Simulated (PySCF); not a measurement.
Input for PySCF: R-B3LYP/6-31G* on C2H2 (SMILES C#C), a point of a bond scan (R = 2.444 Å).

```python
from pyscf import gto, scf, dft, mp
from pyscf.data.elements import chemcore

mol = gto.M(
    atom='''
    C    -0.00000000   -0.00000000   -0.59839536
    C     0.00000000    0.00000000    0.59839536
    H     0.00000000    0.00000000   -3.04253562
    H     0.00000000    0.00000000    1.66106504
    ''',
    basis='6-31g*',
    cart=True,
    charge=0, spin=0, verbose=3, max_memory=1800)
mf = dft.RKS(mol, xc='b3lyp')
mf.conv_tol = 1e-8
mf.max_cycle = 100
mf.kernel()
if not mf.converged:
    mf = mf.newton().run(mf.mo_coeff, mf.mo_occ)
```

It printed:

```
converged SCF energy = -77.1012060580064
```

The calculation finished and met its thresholds.

Cost: about 1.4 core-seconds (a rough figure).
